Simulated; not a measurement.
Born–Oppenheimer molecular dynamics of C4H11NO (17 atoms, charge 0, multiplicity 1). It starts from a relaxed structure.

All numbers below come from RKS BHLYP-D4/STO-3G.

```yaml
ensemble: NVT, Langevin thermostat
time_step: 0.5 fs
steps_asked: 166
set_temperature: 400 K
friction: 0.005 /fs
seed: 682578
```

Frames 0.5 fs apart, positions in Å, forces in eV/Å.

Velocities at 45 fs (Å/ps):

```
C -2.68 -5.97 5.17
C 3.88 4.95 -5.56
C -1.08 -4.73 3.54
O 2.11 0.34 3.23
N 7.39 7.01 1.02
C 4.85 1.98 5.11
H -27.12 9.64 -20.11
H 17.42 10.17 -6.47
H 15.88 5.13 -2.03
H 14.52 14.66 -13.59
H -6.26 -14.43 -15.48
H 11.64 -8.48 -29.75
H -14.43 20.31 -6.29
H 2.56 -6.79 -0.49
H 5.83 -0.78 18.02
H 9.82 12.19 -9.78
H 2.89 10.83 14.82
```

```xyz
17
Properties=species:S:1:pos:R:3:forces:R:3 time_fs=45 energy_less_start_eV=0.368 T=246
C 0.007 -2.271 -0.341 -0.07 0.07 -0.40
C 0.932 -1.047 -0.221 1.18 -1.00 1.16
C 0.368 0.216 0.465 0.83 0.48 -0.11
O 1.421 0.891 1.201 -0.56 -0.12 0.74
N -0.203 1.159 -0.547 -1.25 0.79 0.70
C -1.024 2.250 0.137 -0.58 0.18 -1.17
H 0.585 -3.132 -0.641 0.39 -0.26 -0.60
H -0.764 -2.088 -1.085 -0.19 -0.08 -0.11
H -0.462 -2.600 0.571 -0.34 0.51 0.80
H 1.348 -0.828 -1.191 0.08 0.40 -0.70
H 1.798 -1.312 0.421 -0.45 -0.15 -0.38
H -0.388 -0.122 1.176 -0.26 0.15 0.80
H 2.066 1.192 0.493 -0.14 -0.06 -0.46
H -0.972 0.593 -0.948 -0.24 -0.54 -0.97
H -1.425 2.888 -0.674 0.27 -0.24 0.38
H -1.897 1.957 0.749 0.43 -0.64 -0.23
H -0.410 2.862 0.763 0.91 0.51 0.54
17
Properties=species:S:1:pos:R:3:forces:R:3 time_fs=45.5 energy_less_start_eV=0.377 T=249
C 0.006 -2.273 -0.339 0.06 0.71 -0.80
C 0.934 -1.045 -0.224 1.11 -1.13 0.79
C 0.368 0.213 0.467 1.32 0.77 -0.55
O 1.421 0.891 1.203 -0.57 -0.16 0.68
N -0.199 1.162 -0.546 -1.44 0.50 0.62
C -1.021 2.251 0.139 -0.15 0.35 -0.96
H 0.572 -3.127 -0.652 0.65 -0.57 -0.62
H -0.755 -2.084 -1.089 -0.35 -0.09 -0.05
H -0.455 -2.597 0.570 -0.54 0.37 1.08
H 1.355 -0.821 -1.199 -0.09 0.30 -0.40
H 1.794 -1.319 0.412 -0.26 -0.12 -0.25
H -0.383 -0.126 1.162 -0.67 -0.01 1.23
H 2.058 1.202 0.490 -0.19 -0.08 -0.40
H -0.971 0.590 -0.950 -0.03 -0.31 -0.85
H -1.422 2.888 -0.665 0.20 -0.09 0.17
H -1.891 1.962 0.745 0.20 -0.76 -0.04
H -0.408 2.869 0.772 0.74 0.30 0.35
17
Properties=species:S:1:pos:R:3:forces:R:3 time_fs=46 energy_less_start_eV=0.402 T=240
C 0.005 -2.276 -0.336 0.18 1.24 -1.17
C 0.936 -1.043 -0.227 1.02 -1.21 0.37
C 0.368 0.211 0.469 1.70 1.03 -0.91
O 1.422 0.892 1.205 -0.53 -0.17 0.57
N -0.195 1.166 -0.545 -1.65 0.18 0.51
C -1.019 2.252 0.141 0.38 0.55 -0.66
H 0.561 -3.123 -0.665 0.85 -0.81 -0.60
H -0.747 -2.079 -1.093 -0.48 -0.09 0.03
H -0.448 -2.593 0.572 -0.69 0.25 1.27
H 1.362 -0.812 -1.208 -0.27 0.19 -0.08
H 1.789 -1.327 0.404 -0.03 -0.10 -0.08
H -0.378 -0.130 1.151 -1.01 -0.14 1.57
H 2.051 1.212 0.485 -0.26 -0.12 -0.29
H -0.970 0.586 -0.954 0.22 -0.06 -0.70
H -1.418 2.887 -0.656 0.12 0.09 -0.07
H -1.885 1.965 0.740 -0.03 -0.87 0.15
H -0.404 2.876 0.782 0.50 0.03 0.08
17
Properties=species:S:1:pos:R:3:forces:R:3 time_fs=46.5 energy_less_start_eV=0.431 T=221
C 0.004 -2.279 -0.334 0.28 1.61 -1.44
C 0.939 -1.041 -0.229 0.88 -1.25 -0.08
C 0.368 0.209 0.470 1.93 1.22 -1.13
O 1.423 0.892 1.207 -0.47 -0.16 0.43
N -0.192 1.170 -0.545 -1.84 -0.13 0.38
C -1.017 2.253 0.143 0.92 0.73 -0.30
H 0.553 -3.121 -0.678 0.95 -0.94 -0.54
H -0.739 -2.075 -1.097 -0.60 -0.10 0.12
H -0.442 -2.589 0.578 -0.75 0.17 1.32
H 1.369 -0.804 -1.216 -0.43 0.08 0.25
H 1.783 -1.334 0.395 0.24 -0.10 0.11
H -0.376 -0.133 1.145 -1.21 -0.23 1.76
H 2.044 1.222 0.481 -0.34 -0.17 -0.15
H -0.969 0.583 -0.960 0.47 0.19 -0.54
H -1.413 2.887 -0.646 0.02 0.27 -0.32
H -1.879 1.965 0.736 -0.26 -0.95 0.33
H -0.398 2.884 0.792 0.23 -0.26 -0.19
17
Properties=species:S:1:pos:R:3:forces:R:3 time_fs=47 energy_less_start_eV=0.453 T=216
C 0.003 -2.281 -0.332 0.37 1.75 -1.57
C 0.941 -1.039 -0.232 0.71 -1.26 -0.50
C 0.369 0.207 0.471 1.91 1.31 -1.15
O 1.423 0.892 1.210 -0.42 -0.15 0.29
N -0.189 1.173 -0.544 -1.97 -0.41 0.26
C -1.015 2.254 0.145 1.41 0.87 0.03
H 0.547 -3.121 -0.692 0.95 -0.91 -0.41
H -0.732 -2.069 -1.101 -0.71 -0.11 0.21
H -0.438 -2.585 0.587 -0.72 0.15 1.15
H 1.374 -0.796 -1.225 -0.58 -0.03 0.55
H 1.778 -1.341 0.386 0.52 -0.11 0.29
H -0.377 -0.137 1.144 -1.21 -0.23 1.75
H 2.035 1.231 0.476 -0.39 -0.19 -0.03
H -0.966 0.580 -0.968 0.68 0.42 -0.37
H -1.408 2.888 -0.637 -0.08 0.44 -0.54
H -1.872 1.964 0.732 -0.45 -1.00 0.48
H -0.391 2.892 0.802 -0.03 -0.54 -0.45
17
Properties=species:S:1:pos:R:3:forces:R:3 time_fs=47.5 energy_less_start_eV=0.463 T=214
C 0.003 -2.283 -0.330 0.45 1.69 -1.55
C 0.944 -1.038 -0.234 0.56 -1.27 -0.82
C 0.370 0.206 0.472 1.66 1.30 -0.97
O 1.424 0.893 1.212 -0.37 -0.15 0.15
N -0.186 1.177 -0.542 -2.05 -0.67 0.15
C -1.012 2.256 0.147 1.80 0.96 0.32
H 0.543 -3.124 -0.707 0.85 -0.77 -0.23
H -0.726 -2.063 -1.104 -0.82 -0.12 0.29
H -0.436 -2.582 0.599 -0.59 0.19 0.81
H 1.377 -0.787 -1.234 -0.69 -0.13 0.78
H 1.775 -1.349 0.377 0.75 -0.11 0.44
H -0.381 -0.141 1.147 -0.99 -0.14 1.55
H 2.026 1.239 0.471 -0.41 -0.21 0.08
H -0.963 0.577 -0.978 0.86 0.63 -0.20
H -1.403 2.889 -0.629 -0.17 0.58 -0.72
H -1.866 1.962 0.730 -0.60 -1.03 0.60
H -0.383 2.898 0.811 -0.25 -0.77 -0.67
17
Properties=species:S:1:pos:R:3:forces:R:3 time_fs=48 energy_less_start_eV=0.465 T=220
C 0.002 -2.285 -0.328 0.52 1.50 -1.50
C 0.946 -1.037 -0.237 0.42 -1.28 -1.04
C 0.372 0.204 0.473 1.22 1.20 -0.64
O 1.424 0.893 1.214 -0.33 -0.13 0.01
N -0.184 1.180 -0.541 -2.08 -0.89 0.06
C -1.010 2.258 0.149 2.04 0.98 0.56
H 0.540 -3.129 -0.722 0.69 -0.53 0.00
H -0.721 -2.059 -1.106 -0.90 -0.12 0.37
H -0.436 -2.578 0.613 -0.42 0.24 0.39
H 1.378 -0.778 -1.241 -0.75 -0.22 0.95
H 1.773 -1.356 0.369 0.93 -0.10 0.54
H -0.387 -0.146 1.155 -0.62 0.02 1.19
H 2.016 1.246 0.466 -0.41 -0.22 0.19
H -0.958 0.575 -0.989 1.00 0.81 -0.05
H -1.400 2.890 -0.623 -0.23 0.69 -0.84
H -1.861 1.957 0.730 -0.65 -1.01 0.66
H -0.375 2.902 0.819 -0.43 -0.94 -0.84
17
Properties=species:S:1:pos:R:3:forces:R:3 time_fs=48.5 energy_less_start_eV=0.459 T=229
C 0.001 -2.286 -0.327 0.60 1.24 -1.45
C 0.949 -1.036 -0.240 0.32 -1.31 -1.13
C 0.375 0.203 0.474 0.66 1.04 -0.21
O 1.424 0.893 1.216 -0.29 -0.12 -0.13
N -0.183 1.184 -0.540 -1.99 -1.04 0.02
C -1.006 2.260 0.151 2.01 0.90 0.76
H 0.539 -3.135 -0.738 0.48 -0.22 0.27
H -0.719 -2.054 -1.108 -0.94 -0.14 0.45
H -0.436 -2.574 0.628 -0.23 0.29 -0.06
H 1.378 -0.770 -1.246 -0.78 -0.29 1.04
H 1.773 -1.363 0.362 1.02 -0.06 0.58
H -0.396 -0.152 1.166 -0.14 0.22 0.73
H 2.005 1.254 0.461 -0.39 -0.21 0.28
H -0.951 0.575 -0.999 1.04 0.91 0.06
H -1.397 2.893 -0.618 -0.27 0.73 -0.88
H -1.858 1.949 0.731 -0.55 -0.91 0.60
H -0.368 2.905 0.825 -0.55 -1.04 -0.93
17
Properties=species:S:1:pos:R:3:forces:R:3 time_fs=49 energy_less_start_eV=0.449 T=228
C 0.000 -2.287 -0.326 0.68 0.97 -1.43
C 0.952 -1.035 -0.243 0.27 -1.39 -1.04
C 0.377 0.203 0.474 0.10 0.89 0.24
O 1.424 0.893 1.218 -0.27 -0.11 -0.26
N -0.181 1.187 -0.539 -1.79 -1.10 0.07
C -1.003 2.262 0.153 1.77 0.76 0.85
H 0.539 -3.140 -0.754 0.25 0.10 0.54
H -0.718 -2.049 -1.109 -0.96 -0.15 0.54
H -0.436 -2.569 0.643 -0.05 0.32 -0.47
H 1.377 -0.764 -1.249 -0.76 -0.32 1.03
H 1.775 -1.371 0.357 1.01 0.01 0.54
H -0.405 -0.157 1.179 0.34 0.42 0.25
H 1.994 1.260 0.456 -0.35 -0.20 0.36
H -0.940 0.578 -1.009 0.96 0.93 0.09
H -1.395 2.898 -0.616 -0.26 0.70 -0.83
H -1.857 1.940 0.734 -0.34 -0.76 0.47
H -0.362 2.905 0.828 -0.58 -1.06 -0.93
17
Properties=species:S:1:pos:R:3:forces:R:3 time_fs=49.5 energy_less_start_eV=0.441 T=242
C 0.000 -2.287 -0.325 0.77 0.72 -1.41
C 0.955 -1.034 -0.247 0.25 -1.50 -0.76
C 0.380 0.202 0.474 -0.41 0.73 0.64
O 1.425 0.893 1.220 -0.24 -0.09 -0.40
N -0.180 1.190 -0.538 -1.50 -1.07 0.18
C -0.999 2.265 0.155 1.34 0.60 0.80
H 0.541 -3.146 -0.770 0.02 0.40 0.80
H -0.720 -2.045 -1.108 -0.97 -0.16 0.60
H -0.436 -2.563 0.657 0.11 0.33 -0.85
H 1.373 -0.758 -1.250 -0.69 -0.33 0.89
H 1.780 -1.378 0.352 0.89 0.11 0.44
H -0.413 -0.162 1.192 0.78 0.60 -0.20
H 1.982 1.267 0.452 -0.31 -0.19 0.45
H -0.928 0.583 -1.018 0.78 0.86 0.06
H -1.393 2.904 -0.616 -0.21 0.58 -0.67
H -1.857 1.930 0.738 -0.06 -0.56 0.28
H -0.357 2.905 0.828 -0.57 -1.02 -0.86
17
Properties=species:S:1:pos:R:3:forces:R:3 time_fs=50 energy_less_start_eV=0.438 T=243
C -0.001 -2.288 -0.325 0.85 0.53 -1.39
C 0.957 -1.034 -0.251 0.26 -1.63 -0.29
C 0.382 0.201 0.475 -0.83 0.57 0.97
O 1.425 0.892 1.223 -0.23 -0.08 -0.52
N -0.180 1.192 -0.537 -1.11 -0.96 0.36
C -0.995 2.268 0.157 0.81 0.43 0.60
H 0.543 -3.150 -0.784 -0.19 0.65 1.02
H -0.723 -2.041 -1.106 -0.95 -0.18 0.65
H -0.437 -2.556 0.668 0.25 0.32 -1.16
H 1.368 -0.753 -1.247 -0.57 -0.29 0.62
H 1.788 -1.385 0.348 0.68 0.23 0.28
H -0.420 -0.166 1.206 1.13 0.73 -0.58
H 1.971 1.273 0.448 -0.25 -0.16 0.52
H -0.912 0.589 -1.027 0.52 0.71 -0.03
H -1.392 2.911 -0.619 -0.12 0.38 -0.42
H -1.859 1.918 0.742 0.25 -0.34 0.08
H -0.352 2.903 0.826 -0.50 -0.92 -0.72
17
Properties=species:S:1:pos:R:3:forces:R:3 time_fs=50.5 energy_less_start_eV=0.441 T=249
C -0.001 -2.289 -0.325 0.90 0.44 -1.39
C 0.960 -1.035 -0.255 0.26 -1.76 0.30
C 0.384 0.201 0.475 -1.14 0.42 1.19
O 1.425 0.892 1.225 -0.25 -0.09 -0.57
N -0.179 1.194 -0.536 -0.65 -0.76 0.61
C -0.991 2.271 0.160 0.24 0.23 0.29
H 0.545 -3.154 -0.795 -0.37 0.84 1.18
H -0.729 -2.037 -1.102 -0.89 -0.21 0.68
H -0.436 -2.548 0.677 0.36 0.29 -1.36
H 1.362 -0.749 -1.242 -0.41 -0.23 0.25
H 1.799 -1.390 0.345 0.42 0.35 0.08
H -0.424 -0.169 1.217 1.38 0.83 -0.87
H 1.958 1.278 0.446 -0.16 -0.11 0.53
H -0.895 0.598 -1.035 0.18 0.50 -0.18
H -1.391 2.919 -0.622 -0.02 0.16 -0.12
H -1.860 1.905 0.746 0.53 -0.11 -0.10
H -0.348 2.899 0.823 -0.38 -0.77 -0.53
```

Of the whole run (83 fs, mean temperature of the second half 251 K): The mean temperature of the second half is 37 % below the set value. A run of 0.083 ps of so small a system gives no equilibrium averages. Limits of this set-up: minimal basis.

Time of the run: 8.3 min on 1 thread of Arm Neoverse V1, on a shared host, peak memory 0.096 GiB.
